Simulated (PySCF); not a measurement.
Predicted microwave data (PBE0-D3(BJ)/def2-SVP geometry optimisation, gas phase in PySCF) for one isomer of C3H5NO:

```
Rotational constants : A = 15864, B = 2842, C = 2486 MHz
Dipole components    : |μa| = 3.14 D, |μb| = 0.10 D, |μc| = 0.06 D
Inertial defect      : -6.37 u·Å²
κ                    : -0.95
```

Task: Which candidate fits, each taken in the one conformer that was computed?
A. `[CH2:1]=[N:2][C:3]([CH3:4])=[O:5]` with C1–N2–C3–C4 -125°
B. `[H]/[N:1]=[CH:2]\[CH2:3][CH:4]=[O:5]` with N1–C2–C3–C4 -123°, C2–C3–C4–O5 129°
C. `[CH3:1][CH2:2][N:3]=[C:4]=[O:5]` with C1–C2–N3–C4 -7°
D. `[CH2:1]=[CH:2][C:3]([NH2:4])=[O:5]` with C1–C2–C3–N4 180° (acrylamide)

Result: C. It is CCN=C=O, a near-prolate asymmetric top. The candidates at the same level (rigid rotor, commonest isotopes):

```json
{"SMILES": "[H]/N=C\\CC=O", "A (MHz)": "17819", "B (MHz)": "2534", "C (MHz)": "2470", "μa (D)": "0.11", "μb (D)": "1.77", "μc (D)": "0.93", "Δ (u·Å²)": "-23.22", "point group": "C1", "rotor": "near-prolate asymmetric top"}
{"SMILES": "C=NC(C)=O", "A (MHz)": "9561", "B (MHz)": "4458", "C (MHz)": "3304", "μa (D)": "1.02", "μb (D)": "2.05", "μc (D)": "1.24", "Δ (u·Å²)": "-13.25", "point group": "C1", "rotor": "asymmetric top"}
{"SMILES": "C=CC(N)=O", "A (MHz)": "10786", "B (MHz)": "4241", "C (MHz)": "3044", "μa (D)": "0.47", "μb (D)": "3.53", "μc (D)": "0.14", "Δ (u·Å²)": "-0.01", "point group": "–", "rotor": "asymmetric top"}
{"SMILES": "CCN=C=O", "A (MHz)": "15864", "B (MHz)": "2842", "C (MHz)": "2486", "μa (D)": "3.14", "μb (D)": "0.10", "μc (D)": "0.06", "Δ (u·Å²)": "-6.37", "point group": "near Cs", "rotor": "near-prolate asymmetric top"}
```

`[H]/N=C\CC=O` has A 12 % too high; `C=CC(N)=O` has B 49 % too high; `C=NC(C)=O` has B 57 % too high. No structure here is proved a minimum.

Time and hardware: 4 timed runs behind this (PBE0-D3(BJ)/def2-SVP geometry optimisation; inputs of 10 atoms) took 16 to 30 s of wall time each, on one thread of Arm Neoverse V1 (where recorded). Some hosts were shared, so the times are rough.
